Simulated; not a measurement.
Consider the substitution at a C–C bond: `C=C(C)CCC` + H₂S → `C=C(C)CS` + ethane.

Gas-phase electronic energies from the program, PBE0-D4/def2-TZVP geometries. CCSD(T)/CBS adds triple-zeta CCSD(T) − MP2 to the extrapolated MP2 energy (def2 sets, frozen cores). This one scheme is used for every species. DFT in def2-TZVPP. B3LYP here is the variant with VWN-RPA as its local correlation; programs differ in this. One conformer a species, not always the lowest.

```tsv
level	ΔE (kJ/mol)	difference from CCSD(T)/CBS
PBE-D4	0.8	-7.3
PBE0-D4	3.8	-4.3
B3LYP-D4	2.4	-5.7
ωB97X-V	6.8	-1.3
ωB97M-V	6.8	-1.3
B2PLYP	3.5	-4.6
r2SCAN	2.7	-5.4
PBE0	2.6	-5.5
B3LYP	1.2	-6.9
HF/def2-TZVPP	6.7	-1.4
MP2/def2-TZVPP	7.1	-1.0
SCS-MP2/def2-TZVPP	6.9	-1.2
CCSD(T)/def2-TZVPP	9.9	1.8
MP2/def2-QZVPP	6.2	-1.9
SCS-MP2/def2-QZVPP	5.9	-2.2
HF/CBS(def2)	7.2	-0.9
CCSD(T)/CBS	8.1	0
```

Largest T1 diagnostic among the species: 0.010.

From PBE to PBE0 (25 % exact exchange), in def2-TZVPP and without D4, ΔE moves by +3.0 kJ/mol.

CCSD(T)/CBS has its own doubt, a few kJ/mol and more with outer-core shells, so smaller differences from it don't rank the levels.

Wall-clock times of runs on species here: CCSD(T)/def2-QZVPP single point (2 runs), 8 s to 4.8 min each. They ran on 2 threads (processor not recorded). Development build of the program.
